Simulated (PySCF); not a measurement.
# One shape, several levels: NSF3 (thiazyl trifluoride)

Wanted: a comparison of 6 runs (B3LYP/def2-SVPD, CAM-B3LYP/def2-SVPD, M06-2X/def2-SVPD, PBE0/def2-SVPD, TPSS/def2-SVPD, revPBE/def2-SVPD) of NSF3 (thiazyl trifluoride). Input form: a Python script.

The results are computed with PySCF 2.14.0.

1 further run of the same task is left out (set aside as unsound or not needed).

**1. The structure to begin with**

The species is NSF3 (5 atoms), meant as a singlet with charge 0. SMILES: `N#S(F)(F)F`. The coordinates come from a PBE0-D4/def2-TZVP relaxation.

Bond lengths: N1–S2 1.409 Å, S2–F3 1.555 Å, S2–F4 1.555 Å, S2–F5 1.555 Å. Angles: N1–S2–F3 122.6°, N1–S2–F4 122.6°, N1–S2–F5 122.6°, F3–S2–F4 93.7°, F3–S2–F5 93.7°, F4–S2–F5 93.7°.

**2. A single-point energy at B3LYP/def2-SVPD (run 1)**

input.py reads:

```python
from pyscf import gto, dft

mol = gto.Mole()
mol.atom = '''
N       -0.349630      -0.004150       1.591380
S       -0.047340      -0.000560       0.215490
F        1.023370      -0.939300      -0.408980
F       -1.108620      -0.317610      -0.875740
F        0.482210       1.261610      -0.522150
'''
mol.spin = 0
mol.basis = 'def2-svpd'
mol.max_memory = 1860
mol.charge = 0
mol.verbose = 3
mol.build()

ks = dft.RKS(mol, xc='b3lyp')
ks.conv_tol = 1e-10
ks.grids.level = 5
ks.kernel()
if not ks.converged:
    ks = ks.newton().run(ks.mo_coeff, ks.mo_occ)

energy = ks.e_tot
print('E(%s) = %.9f' % ('B3LYP', energy))
```

The run is started by

```
$ OMP_NUM_THREADS=1 python input.py
```

The program printed:

```text
converged SCF energy = -751.950145229258
E(B3LYP) = -751.950145229
```

It took 24 s on 1 thread of Arm Neoverse V1, shared host; peak memory 0.63 GiB.

**3. A single-point energy at CAM-B3LYP/def2-SVPD (run 2)**

calc.py reads:

```python
from pyscf import gto, dft

molecule = gto.M(
    atom='''
N   -0.349630  -0.004150   1.591380
S   -0.047340  -0.000560   0.215490
F    1.023370  -0.939300  -0.408980
F   -1.108620  -0.317610  -0.875740
F    0.482210   1.261610  -0.522150
''',
    verbose=3,
    basis='def2-svpd',
    charge=0,
    max_memory=1860,
)

calc0 = dft.RKS(molecule)
calc0.xc = 'cam-b3lyp'
calc0.grids.level = 5
calc0.conv_tol = 1e-10
calc0.kernel()
if not calc0.converged:
    calc0 = calc0.newton().run(calc0.mo_coeff, calc0.mo_occ)

e_tot = calc0.e_tot
print('E(%s) = %.9f' % ('CAM-B3LYP', e_tot))
```

The run is started by

```
$ OMP_NUM_THREADS=1 python calc.py
```

The program printed:

```text
converged SCF energy = -751.860918174116
E(CAM-B3LYP) = -751.860918174
```

Run time: 35 s. Hardware: 1 thread of Arm Neoverse V1, shared host; peak memory 0.63 GiB.

**4. A single-point energy at M06-2X/def2-SVPD (run 3)**

run.py reads:

```python
# N#S(F)(F)F
from pyscf import gto, dft

system = gto.M(
    atom='''
N     -0.660705    -0.007842     3.007272
S     -0.089460    -0.001058     0.407217
F      1.933889    -1.775020    -0.772860
F     -2.094988    -0.600196    -1.654909
F      0.911245     2.384097    -0.986720
''',
    max_memory=1860,
    spin=0,
    unit='bohr',
    basis='def2-svpd',
    verbose=4,
)

mf = dft.RKS(system)
mf.xc = 'm06-2x'
mf.grids.level = 5
mf.conv_tol = 1e-10
mf.kernel()
if not mf.converged:
    mf = mf.newton().run(mf.mo_coeff, mf.mo_occ)

energy = mf.e_tot
print('E(%s) = %.9f' % ('M06-2X', energy))
```

The run is started by

```
$ OMP_NUM_THREADS=1 python run.py
```

The program printed:

```text
PySCF version 2.14.0

[... 76 lines left out ...]
converged SCF energy = -751.799760784403
E(M06-2X) = -751.799760784
```

Run time: 53 s. Hardware: 1 thread of Arm Neoverse V1, shared host; peak memory 0.66 GiB.

Runs 4 to 5 aren't shown in full; the table further down has their settings and results.

**5. The energy at revPBE/def2-SVPD (run 6)**

input.py reads:

```python
from pyscf import gto, dft

mol = gto.M(
    atom=[
    ('N', (-0.349630, -0.004150, 1.591380)),
    ('S', (-0.047340, -0.000560, 0.215490)),
    ('F', (1.023370, -0.939300, -0.408980)),
    ('F', (-1.108620, -0.317610, -0.875740)),
    ('F', (0.482210, 1.261610, -0.522150)),
],
    basis='def2-svpd',
    verbose=3,
    max_memory=1860,
)

mf = dft.RKS(mol, xc='revpbe')
mf.grids.level = 5
mf.conv_tol = 1e-10
mf.kernel()
if not mf.converged:
    mf = mf.newton().run(mf.mo_coeff, mf.mo_occ)

e_tot = mf.e_tot
print('E(%s) = %.9f' % ('REVPBE', e_tot))
```

The run is started by

```
$ OMP_NUM_THREADS=1 python input.py
```

The program printed:

```text
converged SCF energy = -751.769832299188
E(REVPBE) = -751.769832299
```

Run time: 23 s. Hardware: 1 thread of Arm Neoverse V1, shared host; peak memory 0.63 GiB.

**6. Overview of the runs**

```
run                level  energy (Eh)  dipole moment (D)  HOMO energy (eV)  LUMO energy (eV)  wall time
  1      B3LYP/def2-SVPD  -751.950145               1.89             -9.61             -1.88       24 s
  2  CAM-B3LYP/def2-SVPD  -751.860918               1.95            -11.31             -0.55       35 s
  3     M06-2X/def2-SVPD  -751.799761               1.93            -11.26             -0.58       53 s
  4       PBE0/def2-SVPD  -751.464918               1.92             -9.87             -1.49       24 s
  5       TPSS/def2-SVPD  -752.002366               1.85             -8.44             -2.40       46 s
  6     revPBE/def2-SVPD  -751.769832               1.87             -8.29             -2.51       23 s
```

**7. What came out**

```
            quantity          value
 run 6: total energy  -751.76983 Eh
run 6: dipole moment         1.87 D
  run 6: HOMO energy       -8.29 eV
  run 6: LUMO energy       -2.51 eV
run 6: HOMO–LUMO gap        5.79 eV
```

**Reading.** The dipole moment (its size) runs from 1.85 D (TPSS/def2-SVPD) to 1.95 D (CAM-B3LYP/def2-SVPD). The HOMO–LUMO gap runs from 5.79 eV (revPBE/def2-SVPD) to 10.76 eV (CAM-B3LYP/def2-SVPD). Totals of different functionals can't be ranked against each other. All runs together took 3.4 min, the longest 53 s.
